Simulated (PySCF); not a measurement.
**Computed spin Hamiltonian**

Species: C₆H₈ (triplet state).
Structure used (GFN2-xTB), in Å, numbered top down from 1:
```xyz
14
C6H8 angstrom
C      1.5799    0.3546    0.9032
C      0.2517    0.0533    0.6977
C     -0.6290   -0.1534    1.7364
C     -0.2518   -0.0530   -0.7010
C     -0.9689   -1.1717   -1.0637
C      0.0183    0.9705   -1.5824
H      2.2552    0.4993    0.0800
H      1.9817    0.4308    1.8979
H     -0.3052   -0.0765    2.7591
H     -1.6651   -0.3741    1.5568
H     -1.3413   -1.2887   -2.0658
H     -1.1580   -1.9669   -0.3661
H      0.5682    1.8417   -1.2770
H     -0.3363    0.9337   -2.5971
```

The hyperfine couplings belong to this conformer and change with its torsions.

Identity: `C(=C)([CH2])C([CH2])=C` [triplet].

Computed with UKS B3LYP, pcH-1 on C H, non-relativistic, mean-field spin-orbit, GIAO in PySCF. The structure is a single GFN2-xTB conformer in the gas phase; no vibrational or solvent corrections. The geometry wasn't refined by DFT: couplings that depend on bond lengths, twists or pyramidal angles can differ widely from those at the functional's own minimum. The frame is twisted about the C2–C4 bond at this geometry (dihedral C1–C2–C4–C6 = -51°); couplings at other torsion angles weren't computed. Stability of the SCF solution: not tested.

- g1, g2, g3: 2.00233, 2.00271, 2.00281
- g_iso: 2.00262
- Form of g: rhombic: the two nearest values differ by 21 % of g3 − g1
- ⟨S²⟩: 2.0489 (exact 2.0000)
- D, E: -0.042, -0.001 cm⁻¹
- HOMO–LUMO gap, α and β orbitals: 5.46, 4.82 eV

Isotropic coupling and dipolar principal values T1 to T3, in 10⁻⁴ cm⁻¹; ρ(0) is the spin density at the nucleus (1 × 10⁻⁴ cm⁻¹ = 2.998 MHz):

| atom | isotope | a_iso | T1 | T2 | T3 | Mulliken spin population | ρ(0) (bohr⁻³) |
| --- | --- | --- | --- | --- | --- | --- | --- |
| C1 | 13C | 8.5 | -8.7 | -8.3 | 17.0 | 0.69 | 0.0456 |
| C2 | 13C | -7.2 | -4.8 | 2.1 | 2.7 | -0.25 | -0.0384 |
| C3 | 13C | 8.5 | -8.7 | -8.3 | 17.0 | 0.69 | 0.0456 |
| C4 | 13C | -7.2 | -4.8 | 2.1 | 2.7 | -0.25 | -0.0384 |
| C5 | 13C | 8.5 | -8.7 | -8.3 | 17.0 | 0.69 | 0.0456 |
| C6 | 13C | 8.6 | -8.7 | -8.3 | 17.0 | 0.69 | 0.0456 |
| H7 | 1H | -6.9 | -3.6 | -0.3 | 4.0 | -0.03 | -0.0092 |
| H8 | 1H | -6.7 | -3.7 | -0.4 | 4.1 | -0.03 | -0.0090 |
| H9 | 1H | -6.7 | -3.7 | -0.4 | 4.1 | -0.03 | -0.0090 |
| H10 | 1H | -6.9 | -3.6 | -0.3 | 4.0 | -0.03 | -0.0092 |
| H11 | 1H | -6.7 | -3.7 | -0.4 | 4.1 | -0.03 | -0.0090 |
| H12 | 1H | -6.9 | -3.6 | -0.3 | 4.0 | -0.03 | -0.0092 |
| H13 | 1H | -6.9 | -3.6 | -0.3 | 4.0 | -0.03 | -0.0092 |
| H14 | 1H | -6.7 | -3.7 | -0.4 | 4.1 | -0.03 | -0.0090 |

Largest spin populations (Mulliken): C6 (+0.69), C1 (+0.69), C5 (+0.69) and C3 (+0.69). Four atoms exceed +0.15. The positive populations add up to 2.74 and the negative ones to -0.74, together 2S = 2. The angles at C6 add up to 360.0°, so it is planar.

Axes: g3 points within 3° of the C1–H8 bond.

The 13C coupling of C1/C3/C5/C6 (mean 25.6 MHz) shows only in satellite lines or after enrichment, since that isotope makes up about 1.07 % of natural carbon.

β density exceeds α density at some nuclei, such as C2/C4 (-0.0384), H7/H10/H12/H13 (-0.0092) and H8/H9/H11/H14 (-0.0090), spin density in bohr⁻³. In a single determinant that takes different orbitals for the two spins, that is spin polarisation.

The PySCF run behind this (14 atoms in its input) needed 39 s of wall time on one thread of Arm Neoverse V2, with a peak memory of 0.87 GiB. The host was shared with other jobs, which can slow a run.
